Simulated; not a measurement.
C₅H₈, SMILES `C=C=C(C)C`, relaxed with RKS PBE-D4/def2-SVP from a rough embedded geometry. The force threshold is 0.03 eV/Å; the program also tests the step.

Total charge 0; spin multiplicity 1.

Start:

```xyz
13

C     0.402   -0.470    2.279
C     0.181   -0.233    1.082
C    -0.039    0.043   -0.141
C    -0.174   -1.023   -1.280
C    -0.104    1.469   -0.673
H    -0.424   -0.647    3.019
H     1.420   -0.637    2.675
H    -1.172   -0.938   -1.720
H    -0.174   -2.051   -0.813
H     0.533   -0.938   -2.008
H    -1.120    1.638   -1.135
H     0.652    1.630   -1.461
H     0.019    2.158    0.177
```

(1) By how much does the energy fall, and how many steps does the optimiser take? (Best estimate.)

(2) Which bonds change most? (An estimate is asked.)

(3) Give the relaxed structure. (An estimate is asked.)

Results:

(1) The calculation gave: 57.98 kJ/mol, in 7 steps, 1 of them rejected.

(2) The calculation gave: C4–H10 from 1.018 to 1.112 Å; C1–C2 from 1.239 to 1.318 Å; C3–C4 from 1.566 to 1.513 Å; C2–C3 from 1.274 to 1.324 Å.

(3) The calculation gave: 
```xyz
13

C     0.405   -0.527    2.341
C     0.189   -0.242    1.073
C    -0.032    0.046   -0.201
C    -0.213   -1.038   -1.241
C    -0.120    1.475   -0.689
H    -0.427   -0.659    3.056
H     1.427   -0.657    2.740
H    -1.206   -0.945   -1.734
H    -0.135   -2.051   -0.804
H     0.550   -0.942   -2.044
H    -1.111    1.669   -1.154
H     0.643    1.670   -1.474
H     0.029    2.203    0.131
```
